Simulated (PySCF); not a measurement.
# MP2/STO-3G run of [AlH4]− (SMILES [H][Al-]([H])([H])[H])

What is the vertical singlet–triplet gap of [AlH4]− at MP2/STO-3G? The job is set up through a Python script.

The results are computed with PySCF 2.14.0.

12 further runs of the same task are left out: 1 that didn't finish, 11 set aside as unsound or not needed.

### Step 1. Starting point

The species is [AlH4]− (5 atoms), meant as a singlet with charge -1. As SMILES, `[H][Al-]([H])([H])[H]`. The shape comes from GFN2-xTB, which is rough for such elements, and wasn't checked as a minimum.

Bond lengths: Al1–H2 1.627 Å, Al1–H3 1.628 Å, Al1–H4 1.628 Å, Al1–H5 1.628 Å. Angles: H2–Al1–H3 109.3°, H2–Al1–H4 109.4°, H2–Al1–H5 109.6°, H3–Al1–H4 109.3°, H3–Al1–H5 109.5°, H4–Al1–H5 109.6°.

### Step 2. The energy at MP2/STO-3G

Contents of input.xyz:

```xyz
5

Al    -0.001450    -0.001080    -0.000010
H      0.012860    -0.019320     1.627070
H      1.530040     0.013000    -0.552880
H     -0.773910     1.334120    -0.520140
H     -0.767540    -1.326720    -0.554050
```

Contents of job.py:

```python
# [AlH4]-
from pyscf import gto, scf, mp

mol = gto.M(
    atom='input.xyz',
    basis='sto-3g',
    max_memory=1860,
    spin=0,
    verbose=3,
    charge=-1,
)

calc0 = scf.RHF(mol)
calc0.conv_tol = 1e-10
calc0.kernel()
if not calc0.converged:
    calc0 = calc0.newton().run(calc0.mo_coeff, calc0.mo_occ)

pt = mp.MP2(calc0, frozen=5).run()
e_tot = pt.e_tot
print('Final energy', e_tot)
```

Started as:

```sh
$ OMP_NUM_THREADS=1 python job.py
```

Log:

```text
converged SCF energy = -241.147083913202
E(RMP2) = -241.188031039027  E_corr = -0.0409471258250709
E(SCS-RMP2) = -241.19567659116  E_corr = -0.0485926779582005
Final energy -241.18803103902695
```

Wall time 0.58 s (1 thread of Arm Neoverse V2, shared host); peak memory 0.11 GiB.

### Step 3. The triplet

Contents of job.py:

```python
from pyscf import gto, scf, mp

mol = gto.M(
    atom='''
Al  -0.001450  -0.001080  -0.000010
H    0.012860  -0.019320   1.627070
H    1.530040   0.013000  -0.552880
H   -0.773910   1.334120  -0.520140
H   -0.767540  -1.326720  -0.554050
''',
    verbose=3,
    max_memory=1860,
    basis='sto-3g',
    charge=-1,
    spin=2,
)

mf = scf.UHF(mol)
mf.conv_tol = 1e-10
mf.kernel()
if not mf.converged:
    mf = mf.newton().run(mf.mo_coeff, mf.mo_occ)

pt = mp.MP2(mf, frozen=5).run()
energy = pt.e_tot
print(f'total energy: {energy:.8f} hartree')
```

Started as:

```sh
$ OMP_NUM_THREADS=1 python job.py
```

Log:

```text
WARN: HOMO 0.348986694723853 >= LUMO -0.293478817212461

WARN: HOMO 0.462655007773266 >= LUMO 0.291307613807121

WARN: HOMO 0.43723794819361 >= LUMO 0.344439126230334

WARN: HOMO 0.420684347403264 >= LUMO 0.367704531112609

WARN: HOMO 0.401121710715772 >= LUMO 0.394964174981465

converged SCF energy = -240.713424221361  <S^2> = 2.0009276  2S+1 = 3.0006184
E(UMP2) = -240.743775059609  E_corr = -0.030350838247403
E(SCS-UMP2) = -240.749522872337  E_corr = -0.0360986509761633
total energy: -240.74377506 hartree
```

Wall time 0.62 s (1 thread of Arm Neoverse V2, shared host); peak memory 0.12 GiB.

### Step 4. Results

At MP2/STO-3G, 5 core orbitals frozen:

```
                                                           quantity          value
                                              singlet: total energy  -241.18803 Eh
                       singlet: HOMO energy (Hartree–Fock orbitals)       -1.38 eV
                       singlet: LUMO energy (Hartree–Fock orbitals)       22.03 eV
     singlet: HOMO–LUMO gap (to an unbound level, set by the basis)       23.41 eV
               singlet: correlation energy (5 core orbitals frozen)      -40.9 mEh
                                              triplet: total energy  -240.74378 Eh
triplet: HOMO energy (Hartree–Fock orbitals) (highest over α and β)       10.60 eV
 triplet: LUMO energy (Hartree–Fock orbitals) (lowest over α and β)       11.13 eV
               triplet: correlation energy (5 core orbitals frozen)      -30.4 mEh
                         triplet: ⟨S²⟩ of the reference determinant          2.001
                   vertical energy of the triplet above the singlet      12.089 eV
```

What this shows: At this shape the triplet lies 12.09 eV (279 kcal/mol) above the singlet. For an anion a state so high probably lies above electron detachment. In a minimal basis such a difference can be off by several eV, whatever the method. The HOMO (triplet) lies at positive energy, 10.60 eV: the electron is unbound at this level or held by a compact basis; values depend on the basis.
